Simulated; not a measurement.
Job for the program: SC-NEVPT2 on CASSCF(2,2)/cc-pVDZ on C3H6 (SMILES C=CC), a point of a bond scan (R = 2.954 Å).

Input:
```yaml
crystal:
  periodic: [false, false, false]
  atoms:
    - {symbol: C, position_ang: [1.24573912, 0.07050533, -0.34899722]}
    - {symbol: C, position_ang: [0.18042594, -0.14572451, 0.41167874]}
    - {symbol: C, position_ang: [-1.23906638, 0.05241166, -0.01610305]}
    - {symbol: H, position_ang: [1.15026196, 0.41909480, -1.37155514]}
    - {symbol: H, position_ang: [2.25010918, -0.09216646, 0.02031564]}
    - {symbol: H, position_ang: [0.32690939, -0.49504454, 1.43066972]}
    - {symbol: H, position_ang: [-2.60036183, 2.02196730, 1.71347291]}
    - {symbol: H, position_ang: [-1.30037968, 0.40264128, -1.04736228]}
    - {symbol: H, position_ang: [-1.80624305, -0.87955666, 0.06398058]}
basis:
  gaussian:
    orbitals: cc-pVDZ
    pivot_positions_ang: [[1.24573912, 0.07050533, -0.34899722], [0.18042594, -0.14572451, 0.41167874], [-1.23906638, 0.05241166, -0.01610305], [1.15026196, 0.41909480, -1.37155514], [2.25010918, -0.09216646, 0.02031564], [0.32690939, -0.49504454, 1.43066972], [-2.60036183, 2.02196730, 1.71347291], [-1.30037968, 0.40264128, -1.04736228], [-1.80624305, -0.87955666, 0.06398058]]
magnetization: {spin_polarized: false}
correlation: {method: sc_nevpt2, electrons: outside_noble_gas, active_space: {window: {electrons: 2, orbitals: 2}}}
output: {orbitals: {seedname: ./end}}
```

Output:

```
WARN dft: RAYON_NUM_THREADS=2 ignored (pool sized by the plan → 2); use --threads N
Functional definition: HF
integrals: 0.02 GiB planned
770 factors; integrals over basis functions are off by at most 4.0e-4 eV
mean field: 0.12 GiB planned
mean field evaluation 1: about -3174.8652 eV, gradient 2.9e1 eV
mean field evaluation 2: about -3174.8650 eV, gradient 2.9e1 eV
mean field evaluation 4: about -3179.0499 eV, gradient 3.9e0 eV
mean field evaluation 8: about -3179.1625 eV, gradient 2.4e-1 eV
mean field evaluation 16: about -3176.2153 eV, gradient 1.2e-2 eV
mean field -3179.16292470 eV, -116.8320825686 hartree, gradient 1.8e-6 eV, S^2 0.000000; 2 other end points of the search recorded, 0 dependent functions left out; unrestricted orbitals would lower it
reference -3179.16292470 eV, -116.8320825686 hartree; 12, 12 occupied and 60, 60 virtual orbitals, 770 factors
configuration interaction: 0.14 GiB planned
configuration interaction: 0.00 GiB planned
state -3182.27659041 eV, -116.9465076731 hartree
state -3182.27659041 eV, -116.9465076731 hartree; corrected -3192.83312640 eV, -117.3344532151 hartree
Total energy: -3192.83312640 eV, -117.3344532151 hartree
```

Self-consistency was reached.

Cost: roughly 3.0 core-seconds.
